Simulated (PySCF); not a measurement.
# CCl2 (dichloromethylene) at RPA@PBE/STO-6G

Aim: the vertical singlet–triplet gap of CCl2 (dichloromethylene) at RPA@PBE/STO-6G, from 2 runs. The job is set up through a Python script.

Program for the calculation: PySCF 2.14.0.

**1. The system as given**

CCl2: 3 atoms, total charge 0, spin state singlet. SMILES: `Cl[C]Cl`. The coordinates come from a PBE0-D4/def2-TZVP relaxation.

Bond lengths: Cl1–C2 1.708 Å, C2–Cl3 1.708 Å. Angles: Cl1–C2–Cl3 109.5°.

**2. The energy at RPA@PBE/STO-6G**

calc.py reads:

```python
from pyscf import gto, dft
from pyscf.gw.rpa import RPA

mol = gto.M(
    atom='''
Cl     2.337024    -0.622287     1.217551
C     -0.437661    -1.105679    -0.358670
Cl    -1.899364     1.728155    -0.858881
''',
    max_memory=1860,
    verbose=3,
    unit='bohr',
    basis='sto-6g',
    charge=0,
)

mf = dft.RKS(mol)
mf.xc = 'pbe'
mf.conv_tol = 1e-10
mf.grids.level = 5
mf.kernel()
if not mf.converged:
    mf = mf.newton().run(mf.mo_coeff, mf.mo_occ)

rpa = RPA(mf, frozen=11)
rpa.kernel()
e_exx = mf.to_hf().energy_tot(mf.make_rdm1())
e_tot = e_exx + rpa.e_corr
print('E(%s) = %.9f' % ('PBE', e_tot))
```

Run with:

```
$ OMP_NUM_THREADS=1 python calc.py
```

Output:

```text
converged SCF energy = -954.662387398631

WARN: Even tempered Gaussians are generated as DF auxbasis for  C Cl

E(RPA) = -953.746378085598  E_corr = -0.166250130600869  E_hf = -953.580127954997
E(PBE) = -953.748560872
```

Wall time 4.2 s (1 thread of AMD EPYC 7R43 (Zen 3), shared host); peak memory 0.21 GiB.

**3. The triplet at the same level**

mol.xyz reads:

```xyz
3

Cl     1.236700    -0.329300     0.644300
C     -0.231600    -0.585100    -0.189800
Cl    -1.005100     0.914500    -0.454500
```

input.py reads:

```python
from pyscf import gto, dft
from pyscf.gw.urpa import URPA

molecule = gto.M(
    atom='mol.xyz',
    verbose=3,
    basis='sto-6g',
    spin=2,
    max_memory=1860,
    charge=0,
)

myscf = dft.UKS(molecule)
myscf.xc = 'pbe'
myscf.grids.level = 5
myscf.conv_tol = 1e-10
myscf.kernel()
if not myscf.converged:
    myscf = myscf.newton().run(myscf.mo_coeff, myscf.mo_occ)

rpa = URPA(myscf, frozen=11)
rpa.kernel()
e_exx = myscf.to_hf().energy_tot(myscf.make_rdm1())
etot = e_exx + rpa.e_corr
print('E = %.10f Eh' % etot)
```

Run with:

```
$ OMP_NUM_THREADS=1 python input.py
```

Output:

```text
WARN: HOMO -0.114705417650945 >= LUMO -0.239184344402127

WARN: HOMO -0.15180630354372 >= LUMO -0.160301215270341

WARN: HOMO -0.107112843994094 >= LUMO -0.115142127765551

WARN: HOMO -0.111096790206821 >= LUMO -0.115856769723924

WARN: HOMO -0.111852008101087 >= LUMO -0.115092381019737

WARN: HOMO -0.111922763051728 >= LUMO -0.115012056642883

WARN: HOMO -0.111924595863009 >= LUMO -0.115022656388064

WARN: HOMO -0.111923970138456 >= LUMO -0.115023243974787

WARN: HOMO -0.111923812572862 >= LUMO -0.115023177041475

converged SCF energy = -954.62789560451  <S^2> = 2.003439  2S+1 = 3.0022918

WARN: Even tempered Gaussians are generated as DF auxbasis for  Cl C

E(URPA) = -953.710932626472  E_corr = -0.111140706727787  E_hf = -953.599791919744
E = -953.7138094836 Eh
```

Run time: 6 s. Hardware: 1 thread of AMD EPYC 7R43 (Zen 3), shared host; peak memory 0.22 GiB.

**4. What came out**

At RPA@PBE/STO-6G, 11 core orbitals frozen:

```
                                                            quantity          value
                                               singlet: total energy  -953.74856 Eh
                      singlet: dipole moment (PBE Kohn–Sham density)         0.61 D
                       singlet: HOMO energy (PBE Kohn–Sham orbitals)       -3.95 eV
                       singlet: LUMO energy (PBE Kohn–Sham orbitals)       -2.25 eV
                     singlet: HOMO–LUMO gap (PBE Kohn–Sham orbitals)        1.70 eV
                           singlet: RPA correlation energy (valence)     -166.3 mEh
                                               triplet: total energy  -953.71381 Eh
                      triplet: dipole moment (PBE Kohn–Sham density)         0.51 D
triplet: HOMO energy (PBE Kohn–Sham orbitals) (highest over α and β)       -3.05 eV
                           triplet: RPA correlation energy (valence)     -111.1 mEh
                                                       triplet: ⟨S²⟩          2.003
                    vertical energy of the triplet above the singlet       0.946 eV
```

What this shows: At this shape the triplet lies 0.95 eV (21.8 kcal/mol) above the singlet.
